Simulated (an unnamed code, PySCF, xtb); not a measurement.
Lewis adducts of In(H)3. Gas-phase values, no solvent. One relaxed conformer stands for each flexible species; it need not be the lowest. Strings in code marks are SMILES.

Quantity: electronic binding energy of the ligand (relaxed singlet parts, no counterpoise or zero-point term), in kJ/mol. The restricted reference of [In(H)3(pyridine)] and `c1ccncc1` is unstable towards unrestricted orbitals.

Level 1: frozen-core CCSD(T)/def2-TZVPP // PBE0-D4/def2-SVP (unnamed code)
Level 2: PBE-D3(BJ)/def2-TZVP // PBE0-D4/def2-SVP (PySCF)
Level 3: HF/def2-TZVPP // PBE0-D4/def2-SVP (unnamed code)
Level 4: GFN2-xTB (xtb)

| species | level 1 | level 2 | level 3 | level 4 |
|---|---|---|---|---|
| CH3OH: [In(H)3(CH3OH)] | 62.7 | 57.3 | ___ | ___ |
| CH3CN: [In(H)3(CH3CN)] | 57.8 | 54.6 | 43.7 | 99.0 |
| pyridine: [In(H)3(pyridine)] | 92.4 | 84.6 | ___ | 127.6 |
| H2O: [In(H)3(H2O)] | 53.4 | 53.1 | 41.55 | ___ |
| S(CH3)2: [In(H)3(S(CH3)2)] | ___ | 73.7 | 40.49 | 93.3 |

Q: What belongs in the gaps?

A: 
- CH3OH: [In(H)3(CH3OH)], level 3: 46.2
- CH3OH: [In(H)3(CH3OH)], level 4: 92.6
- pyridine: [In(H)3(pyridine)], level 3: 64.1
- H2O: [In(H)3(H2O)], level 4: 88.3
- S(CH3)2: [In(H)3(S(CH3)2)], level 1: 71.2
